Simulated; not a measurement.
Two isomers of C3H6O3: A = `COC(=O)OC`, B = `COCOC=O`.

Isolated molecules relaxed with PBE0-D4/def2-TZVP; ΔE leaves out vibrations. CCSD(T)/CBS is the MP2 limit (def2-TZVPP, def2-QZVPP) plus CCSD(T) − MP2 in def2-TZVPP, frozen cores. DFT in def2-TZVPP. One conformer a species, not always the lowest.

(1) Which is lower in electronic energy at CCSD(T)/CBS, and by how much? (An estimate is asked.)

(2) Give E(B) − E(A) in kcal/mol with ωB97M-V, PBE0-D4, B2PLYP, BLYP-D4, HF/def2-TZVPP, LDA (SPW92), r2SCAN-D4. (Best estimate.)

(3) Does the order hold for the free energy at 298.15 K (harmonic terms from PBE0-D4)? (An estimate is asked.)

Largest T1 diagnostic: 0.014.

Answers

(1) Computed: A, by 14.4 kcal/mol.

(2) Computed: ωB97M-V 15.1, PBE0-D4 15.5, B2PLYP 14.5, BLYP-D4 13.3, HF/def2-TZVPP 16.5, LDA (SPW92) 15.7, r2SCAN-D4 15.7. None reverses the order clearly.

(3) The calculation gave: Yes: G(B) − G(A) = +13.5 kcal/mol, for one conformer each. Modes under 60 cm⁻¹, often nearly free rotors, make the harmonic entropy too high.

In def2-TZVPP, CCSD(T) changes the Hartree–Fock value by −2.1 kcal/mol (the triples alone add −0.3 kcal/mol) and MP2 changes it by −1.7 kcal/mol. From r2SCAN to r2SCAN0 (25 % exact exchange), in def2-TZVPP and without D4, E(B) − E(A) moves by +0.7 kcal/mol.

Wall-clock times of runs on species here (12 atoms): BLYP-D4/def2-TZVPP single point (2 runs), 1 to 2.4 s each; B97M-V/def2-TZVPP single point (2 runs), 3.5 to 7.5 s each; MP2/def2-QZVPP single point (2 runs), 12 to 35 s each; CCSD(T)/def2-TZVPP single point (2 runs), 1.9 to 4.1 min each. They ran on 4 threads of AMD EPYC 9R45 (where recorded). Some hosts were shared with other jobs. The program was a development build.
